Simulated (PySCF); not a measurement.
## Spin-rotation constants: `C(=N/N=C)/CC`, C4H8N2

Geometry:
```json
{"atom": "C1", "x (Å)": "2.298", "y (Å)": "0.335", "z (Å)": "-0.746"}
{"atom": "N2", "x (Å)": "1.652", "y (Å)": "-0.753", "z (Å)": "-0.632"}
{"atom": "N3", "x (Å)": "1.194", "y (Å)": "-1.139", "z (Å)": "0.561"}
{"atom": "C4", "x (Å)": "-0.056", "y (Å)": "-1.092", "z (Å)": "0.810"}
{"atom": "C5", "x (Å)": "-1.114", "y (Å)": "-0.537", "z (Å)": "-0.092"}
{"atom": "C6", "x (Å)": "-1.438", "y (Å)": "0.928", "z (Å)": "0.198"}
{"atom": "H7", "x (Å)": "2.459", "y (Å)": "1.026", "z (Å)": "0.098"}
{"atom": "H8", "x (Å)": "2.718", "y (Å)": "0.585", "z (Å)": "-1.725"}
{"atom": "H9", "x (Å)": "-0.351", "y (Å)": "-1.490", "z (Å)": "1.790"}
{"atom": "H10", "x (Å)": "-0.766", "y (Å)": "-0.644", "z (Å)": "-1.133"}
{"atom": "H11", "x (Å)": "-2.027", "y (Å)": "-1.145", "z (Å)": "0.018"}
{"atom": "H12", "x (Å)": "-2.265", "y (Å)": "1.281", "z (Å)": "-0.436"}
{"atom": "H13", "x (Å)": "-0.565", "y (Å)": "1.570", "z (Å)": "0.006"}
{"atom": "H14", "x (Å)": "-1.735", "y (Å)": "1.075", "z (Å)": "1.248"}
```

The calculation used GIAO PBE/pcSseg-1 magnetisability, rotational g tensor and spin-rotation constants, non-relativistic, gas phase (PySCF 2.14.0). Geometry: PBE0-D3(BJ)/def2-SVP.

Task: Give the nuclear spin-rotation constants along the inertial axes (H = +C I·J) beside the isotropic shieldings.

Result: Rotational constants 6.2899, 2.5037, 2.0277 GHz. A star marks the isotopologue with that one atom substituted, in its own axes.
```csv
atom,isotope,Caa (kHz),Cbb (kHz),Ccc (kHz),mean (kHz),σ (ppm)
N2,14N,1.058,0.645,0.426,0.710,-156.5
N3,14N,1.641,0.527,0.299,0.822,-143.1
H7,1H,-0.628,-0.203,0.157,-0.225,24.8
H8,1H,-0.278,-0.041,-0.091,-0.137,24.9
H9,1H,-0.369,0.022,-0.100,-0.149,24.7
H10,1H,-0.425,-0.228,-0.027,-0.226,28.9
H11,1H,-0.114,-0.179,-0.188,-0.160,29.4
H12,1H,-0.323,-0.174,-0.143,-0.213,30.0
H13,1H,-0.250,-0.140,-0.213,-0.201,30.5
H14,1H,-0.476,-0.239,-0.044,-0.253,30.1
C1,13C*,1.628,0.762,0.792,1.060,50.4
C4,13C*,2.390,0.903,0.585,1.293,35.5
C5,13C*,1.159,0.428,0.302,0.629,151.2
C6,13C*,0.924,0.353,0.307,0.528,164.6
```
For the geometry as given, no vibrational averaging.

Task: How do the rotational constants and the g tensor change when H7, H8, H9, H10, H11, H12, H13, H14 are replaced by deuterium?

Result: Constants 4.9806, 2.1068, 1.7184 GHz; g -0.0494, -0.0172, -0.0131, against -0.0611, -0.0207, -0.0151 before.

Time and hardware: the PySCF run behind this (14 atoms in its input) took 18 s of wall time on one thread of Arm Neoverse V2, with a peak memory of 0.57 GiB. The host was shared, so the time is rough.
